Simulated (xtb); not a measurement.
ethane (C$_{2}$H$_{6}$), singlet, geometry from GFN2-xTB. Base run: GFN2-xTB (xtb).

xtb was given this input:
```
$ xtb mol.xyz --gfn 2 --chrg 0 --uhf 0 --json

# file mol.xyz
8

C     -0.00063425    -0.00460240     0.76069610
C      0.00063425     0.00460240    -0.76069610
H      0.00531742     1.01117798     1.14976058
H     -0.88580270    -0.51053241     1.13981086
H      0.87762477    -0.52140267     1.14121540
H     -0.00531742    -1.01117798    -1.14976058
H     -0.87762477     0.52140267    -1.14121540
H      0.88580270     0.51053241    -1.13981086
```

The base run was repeated with changes; each row names its change, and settings that it needs were set with it.

| change | ΔE vs base (kcal/mol) | SCF cycles |
|---|---|---|
| base | 0.000 | 8 |
| charge = 0; multiplicity = 3 | 358.0 | 9 |
| charge = 1; multiplicity = 2 | 350.1 | 8 |
| charge = 0; multiplicity = 5 | 738.2 | 9 |
| charge = 1; multiplicity = 4 | 699.1 | 9 |
| charge = 2; multiplicity = 1 | 861.5 | 8 |
| charge = -1; multiplicity = 2 | 167.9 | 9 |

All states are at the same geometry, so the differences are vertical. In GFN-xTB differences between charges lack an empirical shift and aren't ionisation energies, and spin states lack spin polarisation.
